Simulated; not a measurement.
Job for the program: U-PBE/cc-pVTZ on Li2, a point of a bond scan (R = 2.178 Å).

Input:
```yaml
crystal:
  periodic: [false, false, false]
  atoms:
    - {symbol: Li, position_ang: [-0.00000000, -0.00000000, -1.36104515]}
    - {symbol: Li, position_ang: [0.00000000, 0.00000000, 0.81662709]}
basis:
  gaussian:
    orbitals: cc-pVTZ
hamiltonian:
  xc: {name: PBE}
magnetization: {spin_polarized: true, initial_magnetization: 0}
```

Program output:

```
WARN dft: RAYON_NUM_THREADS=2 ignored (pool sized by the plan → 2); use --threads N
Functional definition: PBE
integrals: 0.01 GiB planned
256 factors; their error is unknown
mean field: 0.13 GiB planned
mean field evaluation 1: about -406.2128 eV, gradient 4.4e0 eV
mean field evaluation 2: about -406.3626 eV, gradient 3.3e0 eV
mean field evaluation 4: about -406.6041 eV, gradient 1.4e-1 eV
mean field evaluation 8: about -406.5982 eV, gradient 1.1e-2 eV
mean field evaluation 16: about -404.9431 eV, gradient 2.9e0 eV
mean field -406.59817861 eV, -14.9422074616 hartree, gradient 2.9e-6 eV, S^2 0.000000; 2 other end points of the search recorded, 0 dependent functions left out
reference -406.59821065 eV, -14.9422086392 hartree; 3, 3 occupied and 57, 57 virtual orbitals, 256 factors
Total energy: -406.59821065 eV, -14.9422086392 hartree
```

Self-consistency was reached.

Cost: around 2.8 core-seconds (rough).
